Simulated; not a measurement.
Zr (ω phase, P6/mmm, No. 191, 3 atoms in the cell): properties by level of theory

```json
[
 {"level (code)": "LDA", "lattice constant a (Å)": "?", "lattice parameter c (Å)": "3.079"},
 {"level (code)": "PBEsol", "lattice constant a (Å)": "4.976", "lattice parameter c (Å)": "3.107"},
 {"level (code)": "PBE-D3(BJ)", "lattice constant a (Å)": "4.977", "lattice parameter c (Å)": "3.104"},
 {"level (code)": "r²SCAN", "lattice constant a (Å)": "?", "lattice parameter c (Å)": "3.155"},
 {"level (code)": "r²SCAN+rVV10", "lattice constant a (Å)": "5.025", "lattice parameter c (Å)": "?"}
]
```

**Question.** Some entries are withheld; supply them.

**Answer.** 
- LDA, lattice constant a (Å): 4.927
- r²SCAN, lattice constant a (Å): 5.042
- r²SCAN+rVV10, lattice parameter c (Å): 3.145

The program's density-functional and Hartree–Fock values are scalar-relativistic unless marked +SOC, with PAW data made under PBE.

Static lattice: no zero-point or thermal effects.

The ω phase is a known high-pressure form of zirconium; the cell was relaxed here at each level without applied pressure.
